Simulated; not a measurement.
Energy landscape of CH2, singlet (an excited state: the ground state is a triplet): symmetric bend, bond length relaxed. Scanned: H-C-H angle. Other coordinates (C-H bond length) were minimised at PBE0/def2-TZVP.

Computed with full CI/cc-pVDZ, frozen core.

Scanned values (°): 173.44, 165.83, 154.20, 147.86, 139.15, 133.44, 122.07, 117.87, 109.76, 101.08, 91.07, 83.90, 77.18, 67.63, 60.

Task: Describe the profile: where are the wells and the tops?

Result: Lower than their neighbours: 101.08° (0.0 kcal/mol). Higher than their neighbours: 173.44° (30.0 kcal/mol, end of the scan), 60° (27.7 kcal/mol, end of the scan). The whole profile spans 30.0 kcal/mol.

The scan ran from 180.0 to 60.0; beyond the range shown the relaxed coordinates jump or full CI changes its symmetry label.
